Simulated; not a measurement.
Bonds to the group Y in Y-Sn(N(CH3)2)3. Isolated molecules, 0 K electronic values unless said otherwise. Each species was relaxed from one start; no search for lower structures was made at this level. In the def2 sets, heavy atoms carry core potentials. Strings in code marks are SMILES. Quantity: electronic energy of homolysis of the metal–ligand bond (relaxed doublet parts, no counterpoise, zero-point or spin–orbit term). Level 1: PBE-D3(BJ)/def2-SVP // PBE0-D3(BJ)/def2-SVP. Level 2: frozen-core CCSD(T)/def2-SVP // PBE0-D3(BJ)/def2-SVP. In def2-SVP the basis set superposition error makes bonds too strong.

| case | level 1 (kcal/mol) | level 2 (kcal/mol) |
|---|---|---|
| allyl: `C=C[CH2][Sn]([N](C)C)([N](C)C)[N](C)C` | 35.9 | 48.4 |
| isopropyl: `C[CH](C)[Sn]([N](C)C)([N](C)C)[N](C)C` | 45.3 | 58.6 |
| ethyl: `C[CH2][Sn]([N](C)C)([N](C)C)[N](C)C` | 48.7 | 60.5 |
| trifluoromethyl: `C[N](C)[Sn]([N](C)C)([N](C)C)[C](F)(F)F` | 49.2 | 59.2 |
| methyl: `C[N](C)[Sn]([CH3])([N](C)C)[N](C)C` | 53.9 | 63.5 |
| 2,2,2-trifluoroethyl: `C[N](C)[Sn]([CH2]C(F)(F)F)([N](C)C)[N](C)C` | 56.5 | withheld |
| vinyl: `C=[CH][Sn]([N](C)C)([N](C)C)[N](C)C` | 59.8 | 71.5 |

Fit level 2 = a + b·x to the 6 complete rows by least squares, with x = level 1 in kcal/mol. Give a, b and the rms residual, and predict the withheld value.

Means of the 6 rows: x̄ = 48.8, ȳ = 60.283 kcal/mol. Σ(x − x̄)² = 325.84 and Σ(x − x̄)(y − ȳ) = 298.52, so b = 0.916 and a = ȳ − b·x̄ = 15.58 kcal/mol. The rms residual is 1.15 kcal/mol. At x = 56.5 the line gives 67.3 kcal/mol. The run for 2,2,2-trifluoroethyl: `C[N](C)[Sn]([CH2]C(F)(F)F)([N](C)C)[N](C)C` gave 68.2 kcal/mol, so the line is off by 0.9 kcal/mol, within twice the rms residual.

Codes: unnamed code.
